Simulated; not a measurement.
A first try at a single point from an input written key by key of C4H6FN, SMILES C=C=C(F)CN, using the program through its Python package.

`deck_c4h6fn.py`
```python
"""C4H6FN through the session interface."""

import dft as az
import numpy as np


def main() -> None:
    deck = {
        "crystal": {
            "periodic": [False, False, False],
            "atoms": [
                {"symbol": "C", "position_ang": [0.5202, -2.08, -1.2514]},
                {"symbol": "C", "position_ang": [-0.201, -1.1254, -0.6268]},
                {"symbol": "C", "position_ang": [-0.9103, -0.2066, -0.0082]},
                {"symbol": "F", "position_ang": [-2.1469, -0.1885, -0.1702]},
                {"symbol": "C", "position_ang": [-0.2837, 0.7868, 0.9362]},
                {"symbol": "N", "position_ang": [0.3262, 1.9473, 0.2671]},
                {"symbol": "H", "position_ang": [0.7006, -1.9279, -2.3193]},
                {"symbol": "H", "position_ang": [0.8415, -2.9175, -0.764]},
                {"symbol": "H", "position_ang": [-1.0753, 1.1839, 1.6523]},
                {"symbol": "H", "position_ang": [0.4627, 0.3117, 1.6183]},
                {"symbol": "H", "position_ang": [1.0928, 1.5952, -0.2784]},
            ],
        },
        "basis": {"gaussian": {"orbitals": "cc-pVDZ"}},
        "hamiltonian": {"xc": "pbe"},
        "output": {"forces": True},
    }
    session = az.Session.from_dict(deck)
    r = session.plan(threads=1).execute().report

    print("reference energy %16.6f eV" % r["reference_energy_ev"])
    print("total energy     %16.6f eV" % r["free_energy_ev"])
    print("occupied orbitals outside the frozen core (up, down):", r["n_occupied"], " frozen:", r["n_frozen"], " virtual:", r["n_virtual"])
    symbols = ["C", "C", "C", "F", "C", "N", "H", "H", "H", "H", "H"]
    field = r["mean_field"]
    print("<S^2> =", round(abs(field["state"]["spin_squared"]), 4), " all-electron relativity setting:", field["relativity"])
    print("passes:", field["passes"])
    if "symmetry" in field:
        print("occupied orbitals by irrep:", field["symmetry"]["occupied"])

    forces = np.array(r["forces_ev_ang"])
    print("largest force", round(float(np.linalg.norm(forces, axis=1).max()), 4), "eV/A, rms", round(float(np.sqrt((forces ** 2).mean())), 4))
    charges = r["charge_distribution"]
    dipole = np.array(charges["dipole_moment_e_ang"]) * 4.803205
    print("dipole (D): {:.3f} {:.3f} {:.3f}, length {:.3f}".format(*dipole, np.linalg.norm(dipole)))
    print("atom  Mulliken   Lowdin")
    for symbol, m, l in zip(symbols, charges["mulliken_charges_e"], charges["lowdin_charges_e"]):
        print(f"{symbol:4s} {m:9.3f} {l:8.3f}")


if __name__ == "__main__":
    main()
```

```console
$ python deck_c4h6fn.py
reference energy     -8422.071283 eV
total energy         -8422.071283 eV
occupied orbitals outside the frozen core (up, down): [23, 22]  frozen: 0  virtual: [86, 87]
<S^2> = 0.75  all-electron relativity setting: none
passes: {'evaluations': 31, 'products': 27}
occupied orbitals by irrep: [{'A': 23}, {'A': 22}]
largest force 6.1517 eV/A, rms 1.9226
dipole (D): 1.074 -1.653 0.187, length 1.980
atom  Mulliken   Lowdin
C       -0.009    0.025
C        0.016   -0.084
C       -0.093   -0.384
F       -0.025    0.386
C       -0.007   -0.114
N       -0.168    0.166
H        0.059    0.031
H        0.036   -0.005
H        0.051    0.020
H        0.053    0.023
H        0.086   -0.064
```

No error stopped it. What is wrong with the input all the same?

The fault: an atom is missing. Mended:

```diff
--- before
+++ after
@@ -22,2 +22,3 @@
                 {"symbol": "H", "position_ang": [1.0928, 1.5952, -0.2784]},
+                {"symbol": "H", "position_ang": [0.7502, 2.5659, 0.9784]},
             ],
@@ -34,3 +35,3 @@
     print("occupied orbitals outside the frozen core (up, down):", r["n_occupied"], " frozen:", r["n_frozen"], " virtual:", r["n_virtual"])
-    symbols = ["C", "C", "C", "F", "C", "N", "H", "H", "H", "H", "H"]
+    symbols = ["C", "C", "C", "F", "C", "N", "H", "H", "H", "H", "H", "H"]
     field = r["mean_field"]
```

With that change:

```console
$ python deck_c4h6fn.py
reference energy     -8440.103329 eV
total energy         -8440.103329 eV
occupied orbitals outside the frozen core (up, down): [23, 23]  frozen: 0  virtual: [91, 91]
<S^2> = 0.0  all-electron relativity setting: none
passes: {'evaluations': 18, 'products': 11}
occupied orbitals by irrep: [{'A': 23}, {'A': 23}]
largest force 6.2572 eV/A, rms 1.8264
dipole (D): 1.662 -0.175 1.031, length 1.964
atom  Mulliken   Lowdin
C       -0.015    0.017
C        0.008   -0.088
C       -0.068   -0.380
F       -0.031    0.381
C       -0.029   -0.083
N       -0.165    0.159
H        0.055    0.029
H        0.033   -0.007
H        0.040    0.022
H        0.024    0.002
H        0.073   -0.039
H        0.076   -0.013
```

What to keep in mind:
- Total energies depend on the basis set; only differences at equal settings carry meaning.
- The geometry is a force-field or estimated start, not a minimum of this method, and the basis set is short of its limit.
- The Löwdin charges here are taken after orthogonalising the functions within each atom; they differ from plain Löwdin charges, and their signs can be unphysical.
- The whole script took 4 s on 1 thread of Arm Neoverse V1 (shared host), peak memory 0.2 GiB.
